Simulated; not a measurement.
**ClH4Si2: composite energy at a relaxed geometry from a Python script**

Aim: a composite energy at a relaxed geometry, for ClH4Si2, run from a script.

Program: an electronic-structure code through its Python package. The levels of theory stand in the script. These are calculated values, not measurements.

## 1. Starting point

Bond lengths: Si1–Si2 2.229 Å, Si2–Cl3 2.041 Å, Si1–H4 1.440 Å, Si1–H5 1.533 Å, Si1–H6 1.516 Å, Si2–H7 1.516 Å. Angles: Si1–Si2–Cl3 110.3°, Si1–Si2–H7 112.3°, Cl3–Si2–H7 107.3°, Si2–Si1–H4 111.8°, Si2–Si1–H5 111.4°, Si2–Si1–H6 114.2°, H4–Si1–H5 104.7°, H4–Si1–H6 108.9°, H5–Si1–H6 105.3°.

The script holds or builds the structure itself.

## 2. The script

composite.py

```python
"""Relax ClH4Si2 cheaply, then refine its energy."""

import warnings

import dft
from ase import Atoms
import numpy as np

warnings.simplefilter("ignore", dft.DeckWarning)

atoms = Atoms(["Si", "Si", "Cl", "H", "H", "H", "H"], positions=[
    (-0.757, 0.407, -0.3119),
    (1.1822, -0.6776, -0.1293),
    (1.0259, -2.1828, 1.2401),
    (-1.8091, -0.4545, -0.7866),
    (-0.6744, 1.5304, -1.351),
    (-1.2146, 1.08, 0.9676),
    (2.3082, 0.2294, 0.3254),
])
geometry = dft.Crystal.molecule_from_ase(atoms)

setup = (
    geometry.calculation()
    .basis(gaussian="def2-SVP")
    .functional("PBE0", dispersion="d3bj")
    .spin("collinear", total=1)
)
symbols = [site.symbol for site in geometry.cartesian_sites]
start = np.array([site.position_ang for site in geometry.cartesian_sites], dtype=float)
data = setup.relax(force_tolerance=0.01).run(threads=1).report
end = np.array(data["positions_ang"])
print("final positions (A) and the move of each atom")
for symbol, xyz, old in zip(symbols, end, start):
    print(f"{symbol:2s} {xyz[0]:10.5f} {xyz[1]:10.5f} {xyz[2]:10.5f}   {np.linalg.norm(xyz - old):7.4f}")

minimum = dft.Crystal.molecule()
for symbol, place in zip(symbols, end):
    minimum = minimum.atom(symbol, place.tolist())
at_minimum = minimum.calculation().spin("collinear", total=1)
# MP2 extrapolated to the basis limit, plus the small-basis difference CCSD(T) - MP2
level = lambda method, basis: at_minimum.basis(gaussian=basis).correlation(method).run(threads=1).report
small, large, cluster = level("mp2", "cc-pVDZ"), level("mp2", "cc-pVTZ"), level("ccsd_t", "cc-pVDZ")
corr = lambda each: (each["free_energy_ev"] - each["reference_energy_ev"]) / 27.211386246
mp2_limit = (27 * corr(large) - 8 * corr(small)) / 19
pieces = {"HF / cc-pVTZ": large["reference_energy_ev"] / 27.211386246, "MP2 correlation, DZ-TZ limit": mp2_limit, "CCSD(T) - MP2 / cc-pVDZ": corr(cluster) - corr(small)}
for name, value in pieces.items():
    print(f"{name:32s} {value:14.6f} Ha")
print(f"{'sum':32s} {sum(pieces.values()):14.6f} Ha")
print("T1 diagnostic", round(cluster["correlation"]["coupled_cluster"]["t1_diagnostic"], 4))
```

## 3. Running it

The run is started by

```console
$ python composite.py
```

The log of the run:

```text
final positions (A) and the move of each atom
Si   -0.81291    0.46850   -0.32865    0.0848
Si    1.22634   -0.66190   -0.12713    0.0469
Cl    1.02185   -2.19455    1.26446    0.0274
H    -1.84732   -0.50354   -0.79062    0.0623
H    -0.65276    1.55263   -1.34544    0.0315
H    -1.24282    1.06655    0.97352    0.0318
H     2.36882    0.20421    0.30816    0.0679
HF / cc-pVTZ                       -1039.750337 Ha
MP2 correlation, DZ-TZ limit          -0.456370 Ha
CCSD(T) - MP2 / cc-pVDZ               -0.060926 Ha
sum                                -1040.267633 Ha
T1 diagnostic 0.0139
```

It took 39 s on 1 thread of Arm Neoverse V2, shared host; peak memory 0.41 GiB.

## 4. Path of the relaxation of run 0

The steps of the relaxation:

```csv
step,energy from step 1 (eV),largest force component (eV/Å)
1,0.0000,2.0685
2,-0.1431,0.5104
3,-0.1548,0.0384
4,-0.1552,0.0079
5,-0.1554,0.0114
6,-0.1553,0.0235
7,-0.1555,0.0032
```

Step 1 is the start. Step 6 was tried and not accepted.

Before: Bond lengths: Si1–Si2 2.229 Å, Si2–Cl3 2.041 Å, Si1–H4 1.440 Å, Si1–H5 1.533 Å, Si1–H6 1.516 Å, Si2–H7 1.516 Å. Angles: Si1–Si2–Cl3 110.3°, Si1–Si2–H7 112.3°, Cl3–Si2–H7 107.3°, Si2–Si1–H4 111.8°, Si2–Si1–H5 111.4°, Si2–Si1–H6 114.2°, H4–Si1–H5 104.7°, H4–Si1–H6 108.9°, H5–Si1–H6 105.3°.

After: Bond lengths: Si1–Si2 2.340 Å, Si2–Cl3 2.080 Å, Si1–H4 1.493 Å, Si1–H5 1.495 Å, Si1–H6 1.496 Å, Si2–H7 1.498 Å. Angles: Si1–Si2–Cl3 109.1°, Si1–Si2–H7 114.2°, Cl3–Si2–H7 107.8°, Si2–Si1–H4 108.4°, Si2–Si1–H5 108.4°, Si2–Si1–H6 111.6°, H4–Si1–H5 109.6°, H4–Si1–H6 109.3°, H5–Si1–H6 109.4°.

Run 0 is this relaxation; the runs after it count from 1.

## 5. Run by run

From the records of these 3 runs:

| run | basis | method | energy (eV) | <S²> | iterations in all | CPU time (s) |
| --- | --- | --- | --- | --- | --- | --- |
| 1 | cc-pVDZ | mp2 | -28300.3578 | 0.76 | 11 | 1.2 |
| 2 | cc-pVTZ | mp2 | -28304.3389 | 0.76 | 11 | 4.7 |
| 3 | cc-pVDZ | ccsd_t | -28302.0157 | 0.76 | 17 | 6.9 |

## 6. Outcome

```
        quantity            value
   T1 diagnostic           0.0139
composite energy  -1040.267633 Ha
   runs compared                3
```

In words: The dearest, run 3, took some 5.6 times as long as run 1. A T1 diagnostic under about 0.02 supports a single-reference treatment, as here. Run 0: The relaxation took 5 moves; the largest shift is 0.085 Å, of atom 1 (Si). Notes:
- The sum leaves out core correlation, relativity, the Hartree-Fock basis error and zero-point energy; a DZ-TZ extrapolation is rough.
- The species is open-shell (spin multiplicity 2).
- Inner cores stay frozen, so this is valence correlation.
- For Al to Cl the sets with a tight d function, cc-pV(X+d)Z, are usual.
- An extrapolation from small basis sets is rough.
